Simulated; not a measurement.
## Molecular dynamics of AlClH3

Input file:

```yaml
crystal:
  periodic: [false, false, false]
  atoms:
    - { symbol: Al, position_ang: [-0.000275, -0.002418, 0.017076] }
    - { symbol: Cl, position_ang: [-6.0e-06, -0.002486, 2.581238] }
    - { symbol: H, position_ang: [1.384373, 0.001378, -0.777213] }
    - { symbol: H, position_ang: [-1.384655, 0.001379, -0.777699] }
    - { symbol: H, position_ang: [0.000563, 0.002147, 4.026597] }
magnetization:
  spin_polarized: true
  initial_magnetization: 1
basis:
  gaussian: { orbitals: def2-SVP }
hamiltonian:
  xc: r2scanh
  dispersion: d4
md:
  timestep: 0.5
  n_steps: 200
  ensemble: nve
  temperature: 100.0
  initial_velocities: maxwell_boltzmann
  seed: 3675
```

Run as:

```bash
$ dft run input.yaml --threads 1 --pin off --max-ram 2048MiB --backend cpu --events-out ev --progress --plain --runs-dir out
```

It starts at the highest image of a converged band. Of that band: A vibrational analysis at the climbing image gives 2 clearly imaginary modes (468i, 354i cm⁻¹): a point of higher order, so a lower path passes nearby.

Output, in part (step lines, the closing report, with atoms numbered from 0):

```
md step     0: t =     0.00 fs  T =   100.0 K  F+E_penalty+E_count = -19158.47490276 eV  E_kin = 0.038778 eV  conserved = -19158.43612476 eV  (35 SCF iters)
md step     1: t =     0.50 fs  T =    98.7 K  F+E_penalty+E_count = -19158.47439743 eV  E_kin = 0.038275 eV  conserved = -19158.43612198 eV  (27 SCF iters)
md step     2: t =     1.00 fs  T =    94.8 K  F+E_penalty+E_count = -19158.47286964 eV  E_kin = 0.036758 eV  conserved = -19158.43611125 eV  (28 SCF iters)
md step     3: t =     1.50 fs  T =    88.7 K  F+E_penalty+E_count = -19158.47049174 eV  E_kin = 0.034398 eV  conserved = -19158.43609402 eV  (28 SCF iters)
md step     4: t =     2.00 fs  T =    81.1 K  F+E_penalty+E_count = -19158.46754049 eV  E_kin = 0.031468 eV  conserved = -19158.43607222 eV  (28 SCF iters)
md step     5: t =     2.50 fs  T =    73.0 K  F+E_penalty+E_count = -19158.46436413 eV  E_kin = 0.028316 eV  conserved = -19158.43604862 eV  (28 SCF iters)
md step     6: t =     3.00 fs  T =    65.3 K  F+E_penalty+E_count = -19158.46133703 eV  E_kin = 0.025310 eV  conserved = -19158.43602666 eV  (28 SCF iters)
md step     7: t =     3.50 fs  T =    58.8 K  F+E_penalty+E_count = -19158.45880755 eV  E_kin = 0.022798 eV  conserved = -19158.43600965 eV  (28 SCF iters)
[... lines left out ...]
Total energy: -19158.84831900 eV, -704.0746893894 hartree
Atom 0 at    -0.002635    -0.004767     0.010067 Å, force     0.310006     0.503706     2.560256 eV/Å
Atom 1 at     0.010511    -0.038625     2.437352 Å, force     0.022460    -0.067908    -2.847627 eV/Å
Atom 2 at     1.386184     0.179423    -0.753358 Å, force    -0.194351    -0.240649     0.263701 eV/Å
Atom 3 at    -1.407224     0.172585    -0.658449 Å, force    -0.138128    -0.195117     0.023854 eV/Å
Atom 4 at    -0.285376     0.986746     9.131370 Å, force     0.000013    -0.000032    -0.000184 eV/Å
Dipole moment:     0.000083    -0.098051    -0.573863 e Å
```

The steps, from the saved trajectory:

```tsv
time (fs)	T (K)	potential energy less start (eV)	conserved less start (meV/atom)
0	100	0.000	0.00
3	65	0.014	0.02
6	59	0.016	0.02
9	70	0.012	0.00
12	31	0.027	0.02
15	42	0.022	0.02
18	71	0.011	0.00
21	61	0.015	0.03
24	127	-0.010	0.02
27	215	-0.045	0.01
30	317	-0.084	0.04
33	586	-0.188	0.03
36	982	-0.342	0.01
39	1449	-0.523	0.02
42	1982	-0.730	-0.02
45	2369	-0.880	-0.02
48	2571	-0.958	-0.03
51	2513	-0.936	-0.07
54	2034	-0.750	-0.04
57	1380	-0.496	0.02
60	947	-0.328	0.05
63	1000	-0.349	0.06
66	1564	-0.568	-0.01
69	2168	-0.802	-0.06
72	2467	-0.918	-0.03
75	2517	-0.938	-0.04
78	2295	-0.851	-0.01
81	1935	-0.711	0.01
84	1598	-0.581	0.00
87	1234	-0.440	0.02
90	963	-0.334	0.03
93	848	-0.290	0.01
96	813	-0.276	0.04
99	970	-0.337	0.03
```

The run went to its last step. The conserved energy stayed within 0.072 meV per atom of its start (net change 0.016 meV per atom), so the integration is sound. The kinetic energy rose, since the run started high on the potential surface and went downhill. It ends in pieces (AlClH2 + H), so much of that is their flight and rotation, not heat. A run of 0.1 ps of so small a system gives no equilibrium averages.

Between its relaxed ends the band would form Cl2–H5 and break Al1–Cl2. These pairs go: Cl2–H5 1.45 → 6.78 Å, Al1–Cl2 2.56 → 2.43 Å. In the last frame they stand as before the step (other bonds may differ from the relaxed reactants and products). It ends as AlClH2 + H. Pairs count as bonded within 1.25 times the sum of covalent radii (0.12 Å more for H–H).

Last frame:

```xyz
5
Properties=species:S:1:pos:R:3
Al -0.003 -0.005 0.010
Cl 0.011 -0.039 2.437
H 1.386 0.179 -0.753
H -1.407 0.173 -0.658
H -0.285 0.987 9.131
```

The run took 6.4 min on 1 thread of Intel(R) Xeon(R) Platinum 8488C (Sapphire Rapids) (shared host), peak memory 0.17 GiB.
